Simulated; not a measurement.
Molecule: aminoborane, BNH4 (charge 0, singlet). SMILES: BN
Geometry from a B3LYP-D3(BJ)/def2-TZVP optimisation:
```xyz
6

B     -0.7766     0.0323    -0.0041
N      0.6098    -0.0254     0.0032
H     -1.3984    -0.9854    -0.0254
H     -1.3119     1.0982     0.0110
H      1.1972     0.7922     0.0209
H      1.1274    -0.8889    -0.0085
```

Wanted: enthalpy of formation at 298 K, in kcal/mol. Set-up: open shells spin-unrestricted; no dispersion term unless named; no spin-orbit coupling; non-relativistic; valence correlation only. CBS(X,Y): correlation extrapolated as X^-3; Hartree-Fock from the larger set. Ab initio and DFT rows: single points at B3LYP-D3(BJ) geometries, with unscaled harmonic terms from B3LYP/6-31G* at its own minima, enthalpies of formation by atomisation with measured atoms.

```
species    coefficient  E at HF/STO-3G, Eh  E at PBE/def2-TZVPD, Eh  H(298 K) - E, kcal/mol
---------  -----------  ---------------------------  --------------------------------  ----------------------
BN (BNH4)           +1                    -80.46394                         -81.95011                   32.80
B atom              -1                    -24.14899                         -24.61015                       -
H atom              -4                     -0.46658                          -0.49962                       -
N atom              -1                    -53.71901                         -54.53224                       -
```

The atoms take no thermal term, since their enthalpies of formation at 0 K are used: the result is the sum of coefficient times E, plus the molecule's thermal term, plus number times (enthalpy of formation minus H(298) - H(0)) over the atoms. Measured values of the atoms (G2/97 table in ASE), kcal/mol:

```
atom  number  enthalpy of formation of the gas at 0 K  H(298) - H(0) of the element's standard state
----  ------  ---------------------------------------  ---------------------------------------------
B          1                                   136.20                                           0.29
H          4                                    51.63                                           1.01
N          1                                   112.53                                           1.04
```

Coupled cluster is a level with limits of its own, used here on species with T1 under 0.025 (0.045 for open shells) and stable references: CCSD(T)/CBS(def2-TZVPPD,def2-QZVPPD). Value to compare with, CCSD(T)/CBS(def2-TZVPPD,def2-QZVPPD): -17.1 kcal/mol. 1 Eh = 627.5095 kcal/mol.

**Question.** Work the quantity out at each level, and compare with CCSD(T)/CBS(def2-TZVPPD,def2-QZVPPD).

**Answer.** 
- HF/STO-3G: the sum of coefficient times E is -0.72962 Eh, or -457.84 kcal/mol; the thermal terms add 32.80; the atoms' measured terms add 449.88. Result: 24.8 kcal/mol. Its difference against CCSD(T)/CBS(def2-TZVPPD,def2-QZVPPD) is 41.9 kcal/mol.
- PBE/def2-TZVPD: the sum of coefficient times E is -0.80924 Eh, or -507.81 kcal/mol; the thermal terms add 32.80; the atoms' measured terms add 449.88. Result: -25.1 kcal/mol. Its difference against CCSD(T)/CBS(def2-TZVPPD,def2-QZVPPD) is -8.0 kcal/mol.
